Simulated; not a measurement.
Input for the program: R-PBE0/def2-TZVPPD on CH2F2 (SMILES FCF). Files ending in .json are basis or fitting sets from the Basis Set Exchange.

Input:
```yaml
crystal:
  periodic: [false, false, false]
  atoms:
    - {symbol: F, position_ang: [-0.30552998, 0.07792100, 3.69133890]}
    - {symbol: C, position_ang: [0.58732533, -0.95012164, 3.77139531]}
    - {symbol: F, position_ang: [1.78837513, -0.51373751, 3.30310499]}
    - {symbol: H, position_ang: [0.23792183, -1.76449776, 3.13560427]}
    - {symbol: H, position_ang: [0.69970029, -1.23138547, 4.81951862]}
basis:
  gaussian:
    orbitals: def2-TZVPPD.json
hamiltonian:
  xc: {name: PBE0}
scf: {lower_state_search: off}
```

The head of its log:

```
WARN dft: RAYON_NUM_THREADS=1 ignored (pool sized by the plan → 1); use --threads N
Functional definition: PBE0
these checks for a lower state are left out or cut short: stability, starts, cluster_reference, orbital_swaps, neighbouring_geometries, increment
integrals: 0.04 GiB planned
686 factors; their error is unknown
mean field: 0.48 GiB planned
mean field evaluation 1: about -6498.4451 eV, gradient 2.9e1 eV
mean field evaluation 2: about -6498.1747 eV, gradient 3.3e1 eV
```

### Question
What total energy does the run end on?

### Answer
-238.8568 hartree.
